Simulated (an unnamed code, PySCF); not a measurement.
System: sum formula HSiO$_{2}$, charge 0, multiplicity 2. It need not be the lowest isomer of its formula. SMILES: O=[Si]O
Geometry from a B3LYP-D3(BJ)/def2-TZVP (unnamed code) optimisation:
```xyz
4

Si     0.3954    -0.1586     0.0019
O      0.5276     1.3674     0.0069
O     -0.9914    -1.0231    -0.0086
H     -1.8255    -0.5336    -0.0121
```
Charge 0, spin multiplicity 2.


Wanted: enthalpy of formation at 298 K (from the atomisation energy, B3LYP-D3(BJ)/def2-TZVP harmonic zero-point and thermal terms from PySCF, and the atoms' enthalpies of formation in the G2/97 table, which holds older values for B and Si; no spin-orbit terms, and no core term in the frozen-core levels), in eV. Correlated levels leave the core frozen unless marked. UHF or UKS for open shells. Spin-orbit coupling is left out. No relativistic terms. The coupled-cluster limit lacks core correlation, which all-electron functionals hold. CBS marks a two-point X^-3 extrapolation of the correlation energy; Hartree-Fock from the larger set. [CCSD(T)-MP2]/basis is that difference in the basis named.

```csv
level,program,enthalpy of formation at 298 K (eV)
HF/6-31G,unnamed code,6.79
revPBE/def2-TZVPD,unnamed code,-3.08
```

Problem. What does RI-MP2/CBS(cc-pV(T+d)Z,cc-pV(Q+d)Z)+[CCSD(T)-MP2]/cc-pV(T+d)Z (unnamed code) give?

Solution. -3.34 eV, so revPBE/def2-TZVPD differs from it by 0.26 eV.
